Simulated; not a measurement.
Compare A (`C1=CCCC=C1`) with its isomer B (`CC=C=C=CC`).

Calculated with an electronic-structure code (gas phase, PBE0-D4/def2-TZVP geometries, no zero-point term in ΔE). CCSD(T)/CBS adds triple-zeta CCSD(T) − MP2 to the extrapolated MP2 energy (def2 sets, frozen cores). DFT in def2-TZVPP.

Question: Which is lower in electronic energy at CCSD(T)/CBS, and by how much? (An estimate is asked.)

Answer: Computed: A, by 161.5 kJ/mol.

Question: Give E(B) − E(A) in kJ/mol with B2PLYP, CCSD(T)/def2-TZVPP, PBE0-D4, MP2/def2-TZVPP, PBE-D4, ωB97M-V, CCSD/def2-TZVPP. (An estimate is asked.)

Answer: Computed: B2PLYP 139.0, CCSD(T)/def2-TZVPP 160.4, PBE0-D4 158.1, MP2/def2-TZVPP 168.2, PBE-D4 134.5, ωB97M-V 161.5, CCSD/def2-TZVPP 164.2. None reverses the order clearly.

Largest T1 diagnostic: 0.013.

From PBE to PBE0 (25 % exact exchange), in def2-TZVPP and without D4, E(B) − E(A) moves by +25.0 kJ/mol. The D4 term adds +13.0 kJ/mol with B3LYP and +6.5 kJ/mol with PBE0; it sums over pairs of atoms, weighted by their polarisabilities, and B3LYP, whose exchange is more repulsive, gets the larger term.

B3LYP here is the variant with VWN-RPA as its local correlation; programs differ in this.

Wall-clock times of runs on species here: CCSD(T)/def2-TZVPP single point (2 runs), 16 s to 19 min each. They ran on 2 to 4 threads of AMD EPYC 7R13 or Arm Neoverse V1, plus one NVIDIA H100 GPU for one of the runs. Shared hosts and GPUs; development build.
